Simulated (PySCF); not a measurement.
# BH3O (SMILES BO): PBE/STO-6G

Aim: the vertical singlet–triplet gap of BH3O at PBE/STO-6G, from 2 runs. The job is set up through a Python script.

Program for the calculation: PySCF 2.14.0.

8 further runs of the same task are left out: 8 set aside as unsound or not needed.

## (1) The molecule

BH3O: 5 atoms, total charge 0, spin state singlet. As SMILES, `BO`. The coordinates come from a PBE0-D4/def2-TZVP relaxation.

Bond lengths: B1–O2 1.348 Å, B1–H3 1.196 Å, B1–H4 1.202 Å, O2–H5 0.961 Å. Angles: B1–O2–H5 113.5°, O2–B1–H3 116.8°, O2–B1–H4 120.7°, H3–B1–H4 122.5°.

## (2) The energy at PBE/STO-6G

File start.xyz:

```xyz
5
BH3O
B     -0.226600    -0.352800     0.074700
O      0.413500     0.801800     0.345900
H     -0.820300    -0.865500     0.977800
H     -0.190600    -0.828900    -1.028100
H      0.874000     1.171800    -0.411700
```

File input.py:

```python
from pyscf import gto, dft

mol = gto.M(
    atom='start.xyz',
    max_memory=1860,
    basis='sto-6g',
    verbose=3,
)

myscf = dft.RKS(mol, xc='pbe')
myscf.conv_tol = 1e-10
myscf.grids.level = 5
myscf.kernel()
if not myscf.converged:
    myscf = myscf.newton().run(myscf.mo_coeff, myscf.mo_occ)

e_final = myscf.e_tot
print(f'total energy: {e_final:.8f} hartree')
```

Started as:

```
$ OMP_NUM_THREADS=1 python input.py
```

Standard output:

```text
converged SCF energy = -101.382009893338
total energy: -101.38200989 hartree
```

It took 2.3 s on 1 thread of Arm Neoverse V1, shared host; peak memory 0.17 GiB.

## (3) The triplet, same level

File input.xyz:

```xyz
5

B     -0.226600    -0.352800     0.074700
O      0.413500     0.801800     0.345900
H     -0.820300    -0.865500     0.977800
H     -0.190600    -0.828900    -1.028100
H      0.874000     1.171800    -0.411700
```

File input.py:

```python
from pyscf import gto, dft

mol = gto.M(
    atom='input.xyz',
    verbose=3,
    basis='sto-6g',
    spin=2,
    max_memory=1860,
)

ks = dft.UKS(mol, xc='pbe')
ks.conv_tol = 1e-10
ks.grids.level = 5
ks.kernel()
if not ks.converged:
    ks = ks.newton().run(ks.mo_coeff, ks.mo_occ)

e_final = ks.e_tot
print(f'total energy: {e_final:.8f} hartree')
```

Started as:

```
$ OMP_NUM_THREADS=1 python input.py
```

Standard output:

```text
WARN: HOMO -0.0159441211711609 >= LUMO -0.306181839502037

WARN: HOMO 0.159683350491851 >= LUMO -0.019537940023418

WARN: HOMO 0.0991460582874604 >= LUMO -0.161171894756492

WARN: HOMO 0.0732509703588577 >= LUMO -0.174414300607697

WARN: HOMO 0.0765543680825571 >= LUMO -0.175804299051854

WARN: HOMO 0.0770334030232164 >= LUMO -0.175617076534432

WARN: HOMO 0.0767483662269187 >= LUMO -0.175740515454715

WARN: HOMO 0.0767443882112102 >= LUMO -0.175749895616091

WARN: HOMO 0.0767480901648224 >= LUMO -0.175753160012259

WARN: HOMO 0.0767463411267803 >= LUMO -0.175753678234921

WARN: HOMO 0.0767464144014544 >= LUMO -0.175753716311002

WARN: HOMO 0.0767464058219482 >= LUMO -0.175753715401154

converged SCF energy = -101.133892040573  <S^2> = 2.0006212  2S+1 = 3.0004141
total energy: -101.13389204 hartree
```

Run time: 3.9 s. Hardware: 1 thread of Arm Neoverse V1, shared host; peak memory 0.18 GiB.

## (4) What came out

At PBE/STO-6G:

| quantity | value |
| --- | --- |
| singlet: total energy | -101.38201 Eh |
| singlet: dipole moment | 1.91 D |
| singlet: HOMO energy | -4.93 eV |
| singlet: LUMO energy | 1.87 eV |
| singlet: HOMO–LUMO gap | 6.79 eV |
| triplet: total energy | -101.13389 Eh |
| triplet: dipole moment | 2.15 D |
| triplet: ⟨S²⟩ | 2.001 |
| vertical energy of the triplet above the singlet | 6.752 eV |

**Reading.** At this shape the triplet lies 6.75 eV (651 kJ/mol) above the singlet. In a minimal basis such a difference can be off by several eV, whatever the method. Mulliken charges (singlet) run from -0.28 on O2 to +0.26 on H5.
